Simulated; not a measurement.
Pulling on the P1–P2 bond in P2 (multiplicity 1 held). Energies count from the point at 1.889 Å.


R- and RO- levels are restricted; in cc, def2 and unpolarised 6-31G sets they are followed outwards from rest. Unrestricted levels (U-) break spin symmetry where that is lower. Active spaces are followed from rest. Of the coupled-cluster curves, these end over 12 kcal/mol above U-CCSD(T), on another limit or by the restricted method's failure: R-CCSDT(Q)/cc-pV(D+d)Z. Curves can end on different states.

Correlated levels freeze the cores.

Codes used: unnamed code (Gaussian orbitals). Values without a source in brackets are computed.

Energies in kcal/mol.

```tsv
R (Å)	R-HF/cc-pV(D+d)Z	U-HF/cc-pV(D+d)Z	U-CCSD/cc-pV(D+d)Z	R-CCSDT(Q)/cc-pV(D+d)Z	CASSCF(10,8)/cc-pV(D+d)Z	FIC-MRCISD+Q on CASSCF(10,8)/cc-pV(D+d)Z
1.512	113.1	117.7	128.7	133.5	133.8	133.8
1.701	16.6	21.2	24.8	28.0	28.1	28.1
1.889	0.0	0.0	0.0	0.0	0.0	0.0
2.078	19.5	1.6	9.7	5.9	6.0	5.8
2.267	53.6	11.3	29.8	23.8	24.4	23.8
2.551	110.6	27.9	55.3	50.7	53.8	52.1
2.834	163.4	35.7	70.8	69.8	73.9	71.3
3.307	233.5	38.1	80.2	147.2	87.2	84.9
3.779	283.4	38.3	82.3	253.6	90.6	88.8
4.346	324.3	38.4	83.0	356.5	91.6	90.2
5.102	358.2	38.5	83.2	466.5	91.9	90.6
6.046	381.5	38.5	83.3	587.8	92.0	90.8
7.558	400.2	38.6	83.3	767.5	92.0	90.8
```

Doubts at one or more of the structures used: a restricted determinant that unrestricted orbitals would lower (R-HF/cc-pV(D+d)Z, R-CCSDT(Q)/cc-pV(D+d)Z); a spin-contaminated determinant (U-HF/cc-pV(D+d)Z, U-CCSD/cc-pV(D+d)Z); T1 above 0.05 (U-CCSD/cc-pV(D+d)Z, R-CCSDT(Q)/cc-pV(D+d)Z); the program's own flag: large difference (U-CCSD/cc-pV(D+d)Z); other coupled-cluster roots lie near (R-CCSDT(Q)/cc-pV(D+d)Z).

The program is an electronic-structure code.
